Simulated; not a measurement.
Two structures, one formula

The two ends of one reaction step of C2H2ClF3, singlet (PBE0-D4/def2-TZVP).

A:

```
8
angstrom
F -2.2146 -1.0821 0.0893
C 0.6378 -0.0374 -0.5757
H 0.9475 -1.0622 -0.7199
Cl 0.3172 0.8986 -1.9666
C 0.5905 0.4735 0.6482
F 0.8626 -0.2210 1.7202
F 0.2744 1.7001 0.9424
H -1.4156 -0.6696 -0.1378
```

B:

F1  (-0.776, -1.422, -0.676)
C2  (0.068, -0.366, -0.647)
H3  (1.090, -0.709, -0.818)
Cl4  (-0.355, 0.774, -1.921)
C5  (-0.054, 0.310, 0.712)
F6  (0.259, -0.595, 1.663)
F7  (0.832, 1.320, 0.791)
H8  (-1.064, 0.689, 0.895)
(Å)

Basis: def2-TZVPP; cores frozen in the correlated methods. B3LYP uses VWN-RPA correlation.

Which structure is lower at CCSD(T), and by how much? (Judge from chemistry; the value comes from the calculation.)

By the calculation: B, by 77.1 kJ/mol (electronic energy, against the other). By their contacts, A is a complex of C₂HClF₂ (FC(F)=CCl) + HF and B is C₂H₂ClF₃ (FC(F)C(F)Cl).

All methods give the same order:

| method | E(B) − E(A) (kJ/mol) |
| --- | --- |
| SPW92 | -85.4 |
| PBE-D4 | -66.3 |
| BLYP-D4 | -58.6 |
| r2SCAN-D4 | -79.7 |
| B97M-V | -78.3 |
| PBE0-D4 | -79.2 |
| B3LYP-D4 | -70.5 |
| r2SCAN0-D4 | -86.7 |
| BHLYP-D4 | -88.0 |
| CAM-B3LYP-D4 | -83.9 |
| wB97X-V | -93.1 |
| wB97M-V | -82.4 |
| B2PLYP | -73.7 |
| PBE-QIDH | -85.9 |
| RPA on PBE | -81.9 |
| HF | -95.9 |
| MP2 | -72.6 |
| CCSD | -81.4 |
| CCSD(T) | -77.1 |

T1 diagnostic: at most 0.012.

For scale, one of the runs: CCSD(T)/def2-TZVPP, 225 basis functions (an equivalent command: `dft run in.yaml --threads 4`). The run took 2.6 min on 4 CPU threads (shared host), with 4.1 GiB of host memory at its peak.
